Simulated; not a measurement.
**AlH₄ (doublet): inputs that go wrong at scale of all distances = 1.496**

3 inputs are run for AlH₄ (doublet) as typed; the log has to tell whether the result can be used and what must change.

Program: an electronic-structure code, Gaussian basis. Level of theory: the settings change from run to run. These are calculated values, not measurements.

17 further runs of the same task are left out: 5 for a known fault of the program, 10 that didn't finish, 2 set aside as unsound or not needed.

### Step 1. What is computed

The geometry derives from a PBE0/def2-TZVP stationary point (not a proven minimum). All distances are scaled together.

5 atoms, charge 0, spin multiplicity 2.

Atoms are counted from 1 here; the program's logs count them from 0.

No contacts short enough for the rule that draws bonds.

### Step 2. Input 1

The input, in.yaml:

```yaml
crystal:
  periodic: [false, false, false]
  atoms:
    - {symbol: Al, position_ang: [-0.089561, 0.000219, -0.198621]}
    - {symbol: H, position_ang: [0.671289, 0.002695, 2.970715]}
    - {symbol: H, position_ang: [-0.474330, -0.013324, 2.926758]}
    - {symbol: H, position_ang: [1.097019, 2.069431, -0.282441]}
    - {symbol: H, position_ang: [1.103468, -2.064674, -0.298138]}
basis:
  gaussian: {orbitals: aug-cc-pVDZ, fitting: {mean_field: def2-universal-jkfit}}
magnetization: {spin_polarized: false, initial_magnetization: 1}
correlation: {method: sc_nevpt2, electrons: valence, active_space: {window: {electrons: 3, orbitals: 3}, states: [{multiplicity: 2, weights: [1, 1]}], root: 5}}
scf: {lower_state_search: off}
```

Launch:

```bash
$ dft run in.yaml --threads 1 --pin off --events-out ev --progress --plain --max-ram 2393MiB
```

Output:

```text
Error: the active space averages no state 5, counted from zero
```

It took 0.03 s on 1 thread of Arm Neoverse N1, shared host.

Diagnosis: The run was refused. The root asked for lies beyond the states averaged. To mend it, average more states or name a lower root.

### Step 3. Input 2

The input, in.yaml:

```yaml
crystal:
  periodic: [false, false, false]
  atoms:
    - {symbol: Al, position_ang: [-0.089561, 0.000219, -0.198621]}
    - {symbol: H, position_ang: [0.671289, 0.002695, 2.970715]}
    - {symbol: H, position_ang: [-0.474330, -0.013324, 2.926758]}
    - {symbol: H, position_ang: [1.097019, 2.069431, -0.282441]}
    - {symbol: H, position_ang: [1.103468, -2.064674, -0.298138]}
basis:
  gaussian: {orbitals: 6-31G}
correlation: {method: fic_mrcisd_q, electrons: outside_noble_gas, active_space: {window: {electrons: 3, orbitals: 3}}}
magnetization: {spin_polarized: true, initial_magnetization: 1}
```

Same command.

Output:

```text
Error: invalid value for `correlation.active_space`: it starts from restricted Hartree–Fock orbitals; set hamiltonian.xc: hf without magnetization.spin_polarized
```

Wall time 0.03 s (1 thread of Arm Neoverse N1, shared host).

Diagnosis: The run was refused. An active space is asked on unrestricted orbitals. Cure: drop spin_polarized: true.

### Step 4. Input 3

The input, in.yaml:

```yaml
crystal:
  periodic: [false, false, false]
  atoms:
    - {symbol: Al, position_ang: [-0.089561, 0.000219, -0.198621]}
    - {symbol: H, position_ang: [0.671289, 0.002695, 2.970715]}
    - {symbol: H, position_ang: [-0.474330, -0.013324, 2.926758]}
    - {symbol: H, position_ang: [1.097019, 2.069431, -0.282441]}
    - {symbol: H, position_ang: [1.103468, -2.064674, -0.298138]}
basis:
  gaussian: {orbitals: "6-31G*"}
magnetization: {spin_polarized: false, initial_magnetization: 1}
correlation: {method: CCSDT(Q), electrons: all}
```

Launched as before.

Output:

```text
Error: YAML parse error: error: line 12 column 23: unknown variant `CCSDT(Q)`, expected one of mp2, rpa, ccsd, ccsd_t, bccd, bccd_t, ccsdt, ccsdt_q, ccsdt_q_b, ccsdtq, fci, sc_nevpt2, fic_nevpt4_sd, fic_mrcisd_q, fic_mrcisd_q_relaxed
  --> <input>:12:23
   |
10 |   gaussian: {orbitals: "6-31G*"}
11 | magnetization: {spin_polarized: false, initial_magnetization: 1}
12 | correlation: {method: CCSDT(Q), electrons: all}
   |                       ^ unknown variant `CCSDT(Q)`, expected one of mp2, rpa, ccsd, ccsd_t, bccd, bccd_t, ccsdt, ccsdt_q, ccsdt_q_b, ccsdtq, fci, sc_nevpt2, fic_nevpt4_sd, fic_mrcisd_q, fic_mrcisd_q_relaxed
```

Run time: 0.03 s. Hardware: 1 thread of Arm Neoverse N1, shared host.

**Diagnosis.** The run was refused. The method's name isn't one that the program knows. To mend it, name one from the list in the message.

### Step 5. How the runs ended

```tsv
input	level	ended	cause	time
1	NEVPT2(3,3)/aug-cc-pVDZ	refused	the root asked for lies beyond the states averaged	0.03 s
2	MRCISD+Q(3,3)/6-31G	refused	an active space is asked on unrestricted orbitals	0.03 s
3	'CCSDT(Q)'/6-31G*	refused	the method's name isn't one that the program knows	0.03 s
```

3 refused.
